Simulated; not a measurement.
Two isomers of C2H3NS: A = `CSC#N`, B = `N=CC=S`.

Isolated molecules relaxed with PBE0-D4/def2-TZVP; ΔE leaves out vibrations. CCSD(T)/CBS adds triple-zeta CCSD(T) − MP2 to the extrapolated MP2 energy (def2 sets, frozen cores). DFT in def2-TZVPP. B3LYP here is the variant with VWN-RPA as its local correlation; programs differ in this. Each species was taken in one conformer, which may not be the lowest.

A:

```xyz
7

C    -0.200   -0.939   -0.094
S     0.863    0.327   -0.830
C     0.408    1.647    0.104
N     0.115    2.573    0.730
H     0.040   -1.073    0.958
H     0.022   -1.855   -0.642
H    -1.248   -0.679   -0.225
```

B:

Z-matrix (Å, degrees):
```
C
C 1 1.483
N 1 1.264 2 125.8
H 1 1.092 2 115.8 3 -180.0
S 2 1.609 1 124.9 3 -0.0
H 2 1.092 1 115.0 3 180.0
H 3 1.028 1 109.1 2 0.0
```

(1) Which isomer does CCSD(T)/CBS put lower? Give the gap. (Best estimate.)

(2) Give E(B) − E(A) in kJ/mol with B2PLYP, PBE-D4, B3LYP-D4, HF/def2-TZVPP, CCSD(T)/def2-TZVPP, r2SCAN-D4, PBE0-D4. (Best estimate.)

(3) Does the order hold for the free energy at 298.15 K (harmonic terms from PBE0-D4)? (Estimate.)

Largest T1 diagnostic: 0.015.

Answers

(1) Computed: A, by 68.9 kJ/mol.

(2) Computed: B2PLYP 75.7, PBE-D4 63.7, B3LYP-D4 67.2, HF/def2-TZVPP 88.0, CCSD(T)/def2-TZVPP 70.2, r2SCAN-D4 70.6, PBE0-D4 68.1. None reverses the order clearly.

(3) Computed: Yes: G(B) − G(A) = +73.3 kJ/mol, for one conformer each.

From PBE to PBE0 (25 % exact exchange), in def2-TZVPP and without D4, E(B) − E(A) moves by +4.2 kJ/mol. Leaving LDA and LC-ωPBE aside and taking each functional with its dispersion term where it has one, the values, not all of them listed here, spread over 14.1 kJ/mol, from PBE-D4 to PBE-QIDH. LDA lies −12.7 kJ/mol from PBE without D4.

Wall times of runs on species here (7 atoms): PBE-D4/def2-TZVPP single point (2 runs), 1.9 to 2.2 s each; LC-wPBE/def2-TZVPP single point (2 runs), 2 to 2.1 s each; B3LYP-D4/def2-TZVPP single point (2 runs), 2.9 to 3.2 s each; r2SCAN-D4/def2-TZVPP single point (2 runs), 3.9 to 4.4 s each; CCSD(T)/def2-TZVPP single point (2 runs), 34 to 39 s each; PBE0-D4/def2-TZVP vibrational analysis (2 runs), 74 to 80 s each. They ran on 2 threads of Arm Neoverse V1. The hosts were shared with other jobs. The program was a development build.
